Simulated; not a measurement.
## Nudged elastic band run: CH7FSi

input.yaml

```yaml
crystal:
  periodic: [false, false, false]
  atoms:
    - { symbol: Si, position_ang: [0.215238, -0.027497, 0.237954] }
    - { symbol: C, position_ang: [0.349023, -0.130993, 2.111129] }
    - { symbol: H, position_ang: [-0.662892, -0.212977, 2.53588] }
    - { symbol: H, position_ang: [0.936099, -1.010036, 2.419825] }
    - { symbol: H, position_ang: [0.831517, 0.768361, 2.525698] }
    - { symbol: H, position_ang: [1.530407, 0.242435, -0.412546] }
    - { symbol: H, position_ang: [-0.690823, 1.113473, -0.139972] }
    - { symbol: H, position_ang: [-0.365406, -1.26926, -0.344748] }
    - { symbol: F, position_ang: [-2.812212, 0.261803, 1.225609] }
    - { symbol: H, position_ang: [-2.32015, 0.816992, 0.664371] }
basis:
  gaussian: { orbitals: def2-SVP }
hamiltonian:
  xc: b3lyp
neb:
  order_check: false
  images: 9
  f_tol: 0.05
  max_iterations: 60
  final_atoms:
    - { symbol: Si, position_ang: [-0.51522406, 0.21918705, -1.38456745] }
    - { symbol: C, position_ang: [-0.06739868, -0.11848432, 3.50692899] }
    - { symbol: H, position_ang: [-0.94800936, -0.23994462, 4.15431505] }
    - { symbol: H, position_ang: [0.52103573, -1.04771505, 3.51591695] }
    - { symbol: H, position_ang: [0.55141505, 0.70744178, 3.88671097] }
    - { symbol: H, position_ang: [0.87931728, 0.71782607, -1.51964366] }
    - { symbol: H, position_ang: [-1.40775286, 0.90508746, -2.35633598] }
    - { symbol: H, position_ang: [-0.56614807, -1.25346558, -1.58428073] }
    - { symbol: F, position_ang: [-1.04398279, 0.55737217, 0.12281598] }
    - { symbol: H, position_ang: [-0.39245125, 0.10499603, 2.48133988] }
  initial_path:
    images:
      - { positions_ang: [[0.215238, -0.027497, 0.237954], [0.349023, -0.130993, 2.111129], [-0.662892, -0.212977, 2.53588], [0.936099, -1.010036, 2.419825], [0.831517, 0.768361, 2.525698], [1.530407, 0.242435, -0.412546], [-0.690823, 1.113473, -0.139972], [-0.365406, -1.26926, -0.344748], [-2.812212, 0.261803, 1.225609], [-2.32015, 0.816992, 0.664371]] }
      - { positions_ang: [[0.16341215, -0.01296057, 0.18785875], [0.28839447, -0.11380581, 2.1296683], [-0.71776236, -0.24495808, 2.54898577], [0.91475565, -0.9615667, 2.43861554], [0.72330341, 0.80673253, 2.54175068], [1.48674931, 0.20799078, -0.44072252], [-0.70331517, 1.14132356, -0.19630221], [-0.4419432, -1.24102546, -0.3795528], [-2.60634024, 0.27737072, 1.11386411], [-2.09645302, 0.69320004, 0.87903439]] }
      - { positions_ang: [[0.1115863, 0.00157586, 0.13776349], [0.22776594, -0.09661862, 2.1482076], [-0.77263272, -0.27693916, 2.56209154], [0.8934123, -0.9130974, 2.45740607], [0.61508982, 0.84510405, 2.55780335], [1.44309162, 0.17354655, -0.46889904], [-0.71580735, 1.16917411, -0.25263241], [-0.51848039, -1.21279092, -0.4143576], [-2.40046849, 0.29293844, 1.00211923], [-1.87275604, 0.56940809, 1.09369778]] }
      - { positions_ang: [[0.05976045, 0.01611229, 0.08766824], [0.16713741, -0.07943144, 2.1667469], [-0.82750307, -0.30892024, 2.5751973], [0.87206895, -0.8646281, 2.47619661], [0.50687624, 0.88347558, 2.57385603], [1.39943393, 0.13910233, -0.49707556], [-0.72829952, 1.19702467, -0.30896262], [-0.59501759, -1.18455638, -0.4491624], [-2.19459673, 0.30850616, 0.89037434], [-1.64905906, 0.44561613, 1.30836116]] }
      - { positions_ang: [[0.00793459, 0.03064872, 0.03757299], [0.10650888, -0.06224425, 2.18528619], [-0.88237343, -0.34090132, 2.58830307], [0.8507256, -0.8161588, 2.49498714], [0.39866265, 0.9218471, 2.5899087], [1.35577624, 0.10465811, -0.52525208], [-0.74079169, 1.22487522, -0.36529282], [-0.67155478, -1.15632185, -0.4839672], [-1.98872497, 0.32407388, 0.77862945], [-1.42536208, 0.32182418, 1.52302455]] }
      - { positions_ang: [[-0.04389126, 0.04518515, -0.01252227], [0.04588035, -0.04505706, 2.20382549], [-0.93724379, -0.3728824, 2.60140884], [0.82938225, -0.7676895, 2.51377768], [0.29044906, 0.96021863, 2.60596138], [1.31211854, 0.07021388, -0.5534286], [-0.75328387, 1.25272578, -0.42162303], [-0.74809198, -1.12808731, -0.518772], [-1.78285321, 0.3396416, 0.66688457], [-1.20166511, 0.19803222, 1.73768794]] }
      - { positions_ang: [[-0.13815782, 0.07998553, -0.2869313], [0.02322455, -0.05974251, 2.46444619], [-0.9393969, -0.34629484, 2.91199008], [0.76771295, -0.82369461, 2.71420553], [0.34264226, 0.90966326, 2.8621113], [1.22555829, 0.19973632, -0.74667161], [-0.88417766, 1.18319812, -0.80856562], [-0.71170319, -1.15316296, -0.73187375], [-1.63507913, 0.38318772, 0.55807085], [-1.03982234, 0.17942498, 1.88641833]] }
      - { positions_ang: [[-0.23242438, 0.11478591, -0.56134034], [0.00056874, -0.07442796, 2.72506689], [-0.94155002, -0.31970729, 3.22257132], [0.70604365, -0.87969972, 2.91463339], [0.39483545, 0.85910789, 3.11826121], [1.13899804, 0.32925876, -0.93991462], [-1.01507146, 1.11367045, -1.19550821], [-0.67531441, -1.17823862, -0.94497549], [-1.48730504, 0.42673383, 0.44925713], [-0.87797957, 0.16081775, 2.03514872]] }
      - { positions_ang: [[-0.32669094, 0.14958629, -0.83574938], [-0.02208706, -0.08911341, 2.98568759], [-0.94370313, -0.29311973, 3.53315257], [0.64437434, -0.93570483, 3.11506124], [0.44702865, 0.80855252, 3.37441113], [1.05243779, 0.4587812, -1.13315763], [-1.14596526, 1.04414279, -1.5824508], [-0.63892563, -1.20331427, -1.15807724], [-1.33953096, 0.47027994, 0.34044341], [-0.71613679, 0.14221051, 2.1838791]] }
      - { positions_ang: [[-0.4209575, 0.18438667, -1.11015841], [-0.04474287, -0.10379887, 3.24630829], [-0.94585624, -0.26653218, 3.84373381], [0.58270504, -0.99170994, 3.31548909], [0.49922185, 0.75799715, 3.63056105], [0.96587754, 0.58830363, -1.32640065], [-1.27685906, 0.97461513, -1.96939339], [-0.60253685, -1.22838993, -1.37117898], [-1.19175687, 0.51382606, 0.2316297], [-0.55429402, 0.12360327, 2.33260949]] }
      - { positions_ang: [[-0.51522406, 0.21918705, -1.38456745], [-0.06739868, -0.11848432, 3.50692899], [-0.94800936, -0.23994462, 4.15431505], [0.52103573, -1.04771505, 3.51591695], [0.55141505, 0.70744178, 3.88671097], [0.87931728, 0.71782607, -1.51964366], [-1.40775286, 0.90508746, -2.35633598], [-0.56614807, -1.25346558, -1.58428073], [-1.04398279, 0.55737217, 0.12281598], [-0.39245125, 0.10499603, 2.48133988]] }
```

Run as:

```bash
$ dft run input.yaml --threads 1 --pin off --max-ram 2048MiB --backend cpu --events-out ev --progress --plain --runs-dir out
```

Output, in part (warnings, iteration lines, the closing report on the highest movable image, with atoms numbered from 0):

```
NEB end point (image 0): max|allowed force component| = 1.496e-2 eV/Å (the criterion of neb.relax_end_points is 1.000e-2)
NEB end point (image 10): max|allowed force component| = 2.480e-2 eV/Å (the criterion of neb.relax_end_points is 1.000e-2)
NEB iter   1: max|band force component| = 6.560e1 eV/Å  barrier→ = 8.2055 eV  barrier← = 9.5619 eV  Δτ_max = 0.2000 Å  (253 SCF iters)
NEB iter   2: max|band force component| = 1.262e1 eV/Å  barrier→ = 2.4360 eV  barrier← = 3.7923 eV  Δτ_max = 0.2000 Å  (238 SCF iters)
NEB iter   3: max|band force component| = 7.215e0 eV/Å  barrier→ = 2.2013 eV  barrier← = 3.5576 eV  Δτ_max = 0.2000 Å  (230 SCF iters)
NEB iter   4: max|band force component| = 4.051e1 eV/Å  barrier→ = 6.6780 eV  barrier← = 8.0343 eV  Δτ_max = 0.1013 Å  (222 SCF iters)
NEB iter   5: max|band force component| = 1.889e1 eV/Å  barrier→ = 2.8043 eV  barrier← = 4.1606 eV  Δτ_max = 0.2000 Å  (212 SCF iters)
NEB iter   6: max|band force component| = 9.816e0 eV/Å  barrier→ = 1.5806 eV  barrier← = 2.9370 eV  Δτ_max = 0.2000 Å  (220 SCF iters)
NEB iter   7: max|band force component| = 4.783e0 eV/Å  barrier→ = 1.8522 eV  barrier← = 3.2085 eV  Δτ_max = 0.1980 Å  (222 SCF iters)
NEB iter   8: max|band force component| = 1.426e0 eV/Å  barrier→ = 1.8519 eV  barrier← = 3.2083 eV  Δτ_max = 0.1997 Å  (205 SCF iters)
NEB iter   9: max|band force component| = 1.385e0 eV/Å  barrier→ = 1.9082 eV  barrier← = 3.2645 eV  Δτ_max = 0.2000 Å  (218 SCF iters)
NEB iter  10: max|band force component| = 1.540e0 eV/Å  barrier→ = 1.8924 eV  barrier← = 3.2488 eV  Δτ_max = 0.1008 Å  (215 SCF iters)
NEB iter  11: max|band force component| = 3.563e0 eV/Å  barrier→ = 1.8493 eV  barrier← = 3.2056 eV  Δτ_max = 0.0508 Å  (207 SCF iters)
NEB iter  12: max|band force component| = 1.260e0 eV/Å  barrier→ = 1.7716 eV  barrier← = 3.1279 eV  Δτ_max = 0.1009 Å  (201 SCF iters)
NEB iter  13: max|band force component| = 8.342e-1 eV/Å  barrier→ = 1.5779 eV  barrier← = 2.9342 eV  Δτ_max = 0.0994 Å  (205 SCF iters)
NEB iter  14: max|band force component| = 1.011e0 eV/Å  barrier→ = 1.2470 eV  barrier← = 2.6033 eV  Δτ_max = 0.0506 Å  (207 SCF iters)
NEB iter  15: max|band force component| = 6.022e-1 eV/Å  barrier→ = 1.0751 eV  barrier← = 2.4314 eV  Δτ_max = 0.0501 Å  (203 SCF iters)
NEB iter  16: max|band force component| = 9.411e-1 eV/Å  barrier→ = 1.1487 eV  barrier← = 2.5051 eV  CI = image 3  Δτ_max = 0.1007 Å  (205 SCF iters)
NEB iter  17: max|band force component| = 8.819e-1 eV/Å  barrier→ = 1.2604 eV  barrier← = 2.6167 eV  CI = image 3  Δτ_max = 0.1981 Å  (207 SCF iters)
NEB iter  18: max|band force component| = 1.181e0 eV/Å  barrier→ = 1.4413 eV  barrier← = 2.7976 eV  CI = image 3  Δτ_max = 0.2000 Å  (215 SCF iters)
NEB iter  19: max|band force component| = 8.728e-1 eV/Å  barrier→ = 1.7075 eV  barrier← = 3.0638 eV  CI = image 3  Δτ_max = 0.0995 Å  (216 SCF iters)
NEB iter  20: max|band force component| = 5.860e-1 eV/Å  barrier→ = 1.7040 eV  barrier← = 3.0603 eV  CI = image 3  Δτ_max = 0.1975 Å  (198 SCF iters)
NEB iter  21: max|band force component| = 4.921e-1 eV/Å  barrier→ = 1.6763 eV  barrier← = 3.0327 eV  CI = image 3  Δτ_max = 0.1339 Å  (199 SCF iters)
NEB iter  22: max|band force component| = 2.202e-1 eV/Å  barrier→ = 1.6624 eV  barrier← = 3.0188 eV  CI = image 3  Δτ_max = 0.0581 Å  (200 SCF iters)
NEB iter  23: max|band force component| = 1.116e-1 eV/Å  barrier→ = 1.6564 eV  barrier← = 3.0127 eV  CI = image 3  Δτ_max = 0.0806 Å  (195 SCF iters)
NEB iter  24: max|band force component| = 7.239e-2 eV/Å  barrier→ = 1.6549 eV  barrier← = 3.0112 eV  CI = image 3  Δτ_max = 0.0639 Å  (199 SCF iters)
NEB iter  25: max|band force component| = 5.442e-2 eV/Å  barrier→ = 1.6542 eV  barrier← = 3.0105 eV  CI = image 3  Δτ_max = 0.0562 Å  (203 SCF iters)
NEB iter  26: max|band force component| = 4.224e-2 eV/Å  barrier→ = 1.6538 eV  barrier← = 3.0102 eV  CI = image 3  Δτ_max = 0.0000 Å  (412 SCF iters)
Total energy: -11739.23408338 eV, -431.4088954255 hartree
Atom 0 at    -0.250882     0.091684     0.023360 Å, force     0.008264    -0.001652     0.002163 eV/Å
Atom 1 at    -0.031324     0.009819     2.185340 Å, force     0.000624     0.010976    -0.002540 eV/Å
Atom 2 at    -0.700497    -0.019732     3.070215 Å, force    -0.000955     0.002714    -0.006661 eV/Å
Atom 3 at     0.571737    -0.907506     2.222683 Å, force    -0.005297    -0.000945    -0.000738 eV/Å
Atom 4 at     0.608328     0.894419     2.306323 Å, force     0.001537    -0.000816    -0.000822 eV/Å
Atom 5 at     1.254811     0.068058     0.016129 Å, force     0.002385    -0.000601    -0.002060 eV/Å
Atom 6 at    -0.549578     1.390127    -0.635345 Å, force     0.002453     0.000698     0.001778 eV/Å
Atom 7 at    -0.595990    -1.165639    -0.689691 Å, force    -0.000789     0.004266     0.002243 eV/Å
Atom 8 at    -2.073680     0.120221     0.739272 Å, force    -0.020951     0.001769    -0.004506 eV/Å
Atom 9 at    -1.222125     0.070849     1.584915 Å, force     0.012729    -0.016409     0.011142 eV/Å
Dipole moment:     0.248268    -0.020036     0.332213 e Å
```

The run converged. Neighbouring images differ by up to 1.6 eV, so the band resolves the path poorly. A vibrational analysis at the climbing image gives one clearly imaginary mode, 1087i cm⁻¹: a first-order saddle point. The orbitals stay closed-shell, which can raise the energy where a bond breaks towards radicals; this wasn't checked here.

Final band (atoms are numbered from 1 in the order of the input):

```
image  path coordinate (Å)  energy (eV)  Si1–C2 (Å)  F9–H10 (Å)  Si1–F9 (Å)
    0                 0.00         0.00        1.88        0.93        3.20
    1                 0.97         0.09        1.90        0.93        3.14
    2                 1.94         0.36        1.94        0.94        2.65
    3                 2.91         1.65        2.17        1.20        1.96
    4                 3.74         0.08        2.71        1.65        1.69
    5                 4.57        -0.98        3.22        1.91        1.64
    6                 5.41        -1.30        3.72        2.29        1.63
    7                 6.24        -1.34        4.13        2.47        1.63
    8                 7.07        -1.35        4.38        2.48        1.63
    9                 7.90        -1.36        4.67        2.49        1.63
   10                 8.74        -1.36        4.92        2.49        1.63
```

Run time: 10 min on 1 thread of Arm Neoverse V1 (shared host), peak memory 0.17 GiB.
